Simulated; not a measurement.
Input file for the program: R-wB97X-V/def2-TZVPPD on C2H4 (SMILES C=C) with ghost functions. Files ending in .json are basis or fitting sets from the Basis Set Exchange.

Input:
```yaml
crystal:
  periodic: [false, false, false]
  atoms:
    - {symbol: C, position_ang: [-0.03225507, 0.66755394, 0.03665717]}
    - {symbol: C, position_ang: [-0.07813684, -0.65584861, 0.00335172]}
    - {symbol: H, position_ang: [0.58370793, 1.23466737, -0.65075066]}
    - {symbol: H, position_ang: [-0.61179920, 1.23759175, 0.75271224]}
    - {symbol: H, position_ang: [-0.69655315, -1.21954141, 0.69125083]}
    - {symbol: H, position_ang: [0.49840603, -1.22846040, -0.71310154]}
basis:
  gaussian:
    orbitals: def2-TZVPPD.json
    ghost_atoms:
      - {symbol: C, position_ang: [-0.36055120, -0.07349378, 3.51678126]}
      - {symbol: O, position_ang: [0.64470623, -0.00049870, 4.01605798]}
hamiltonian:
  xc: {name: wB97X-V}
scf: {lower_state_search: off}
```

It printed:

```
WARN dft: RAYON_NUM_THREADS=1 ignored (pool sized by the plan → 1); use --threads N
Functional definition: wB97X-V
these checks for a lower state are left out or cut short: stability, starts, cluster_reference, orbital_swaps, neighbouring_geometries, increment
integrals: 0.12 GiB planned
922 factors; their error is unknown
integrals: 0.16 GiB planned
295 factors; integrals over basis functions are off by at most 4.0e-5 eV
mean field: 1.17 GiB planned
mean field evaluation 1: about -2136.3333 eV, gradient 3.1e1 eV
mean field evaluation 2: about -2137.6577 eV, gradient 2.0e1 eV
mean field evaluation 4: about -2138.5548 eV, gradient 9.7e-2 eV
mean field evaluation 8: about -2138.5467 eV, gradient 8.9e-4 eV
mean field -2138.54672962 eV, -78.5901427546 hartree, gradient 9.7e-6 eV, S^2 0.000000; 0 other end points of the search recorded, 0 dependent functions left out
reference -2138.54672782 eV, -78.5901426882 hartree; 8, 8 occupied and 211, 211 virtual orbitals, 922 factors
Total energy: -2138.54672782 eV, -78.5901426882 hartree
Checks for a lower state left out: stability, starts, cluster_reference, orbital_swaps, neighbouring_geometries, increment
```

Self-consistency was reached.

Cost: about 6 core-seconds (a rough figure).
